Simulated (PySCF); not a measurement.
# BSiH3 (SMILES B[SiH]) at UPBE0/STO-3G

What is the vertical ionisation energy of BSiH3 at UPBE0/STO-3G? The job is set up through a Python script.

The calculation is run with PySCF 2.14.0.

8 further runs of the same task are left out: 8 set aside as unsound or not needed.

## 1. The system as given

The species is BSiH3 (5 atoms), meant as a triplet with charge 0. SMILES: `B[SiH]`. Geometry: relaxed at GFN2-xTB.

Bond lengths: B1–Si2 1.878 Å, B1–H3 1.179 Å, B1–H4 1.176 Å, Si2–H5 1.476 Å. Angles: B1–Si2–H5 134.9°, Si2–B1–H3 120.6°, Si2–B1–H4 121.0°, H3–B1–H4 118.4°.

## 2. A single-point energy at UPBE0/STO-3G

job.py reads:

```python
# B[SiH]
from pyscf import gto, dft

mol = gto.M(
    atom='''
B     -0.390663    -1.338247     0.239372
Si     1.437666     1.567433    -0.662236
H     -2.463617    -1.173047     1.038442
H      0.498113    -3.363221     0.018992
H      0.918482     4.307064    -0.634570
''',
    spin=2,
    max_memory=1860,
    verbose=3,
    unit='bohr',
    basis='sto-3g',
)

mf = dft.UKS(mol)
mf.xc = 'pbe0'
mf.conv_tol = 1e-10
mf.grids.level = 5
mf.kernel()
if not mf.converged:
    mf = mf.newton().run(mf.mo_coeff, mf.mo_occ)

etot = mf.e_tot
print(f'total energy: {etot:.8f} hartree')
```

On the command line:

```sh
$ OMP_NUM_THREADS=1 python job.py
```

What it wrote:

```text
WARN: HOMO -0.106131143839769 >= LUMO -0.128354080536827

converged SCF energy = -312.168277967798  <S^2> = 2.0012456  2S+1 = 3.0008303
total energy: -312.16827797 hartree
```

It took 3.6 s on 1 thread of Arm Neoverse V1, shared host; peak memory 0.2 GiB.

## 3. The doublet cation

job.py reads:

```python
from pyscf import gto, dft

molecule = gto.M(
    atom='''
B     -0.206730    -0.708170     0.126670
Si     0.760780     0.829450    -0.350440
H     -1.303690    -0.620750     0.549520
H      0.263590    -1.779740     0.010050
H      0.486040     2.279200    -0.335800
''',
    verbose=3,
    max_memory=1860,
    charge=1,
    basis='sto-3g',
    spin=1,
)

mf = dft.UKS(molecule)
mf.xc = 'pbe0'
mf.grids.level = 5
mf.conv_tol = 1e-10
mf.kernel()
if not mf.converged:
    mf = mf.newton().run(mf.mo_coeff, mf.mo_occ)

e_tot = mf.e_tot
print(f'total energy: {e_tot:.8f} hartree')
```

On the command line:

```sh
$ OMP_NUM_THREADS=1 python job.py
```

What it wrote:

```text
converged SCF energy = -311.927063111189  <S^2> = 0.7549834  2S+1 = 2.0049772
total energy: -311.92706311 hartree
```

Run time: 5.1 s. Hardware: 1 thread of Arm Neoverse V1, shared host; peak memory 0.19 GiB.

## 4. Results

At UPBE0/STO-3G:

| quantity | value |
| --- | --- |
| triplet BSiH3: total energy | -312.16828 Eh |
| triplet BSiH3: dipole moment | 1.86 D |
| triplet BSiH3: HOMO energy (highest over α and β) | -3.44 eV |
| triplet BSiH3: LUMO energy (lowest over α and β) | 0.68 eV |
| triplet BSiH3: ⟨S²⟩ | 2.001 |
| doublet cation: total energy | -311.92706 Eh |
| doublet cation: HOMO energy (highest over α and β) | -11.84 eV |
| doublet cation: LUMO energy (lowest over α and β) | -9.53 eV |
| doublet cation: ⟨S²⟩ | 0.755 |
| vertical ionisation energy (to the doublet cation) | 6.564 eV |

Removing an electron at fixed nuclei costs 6.56 eV (633 kJ/mol). In a minimal basis such a difference can be off by several eV, whatever the method.
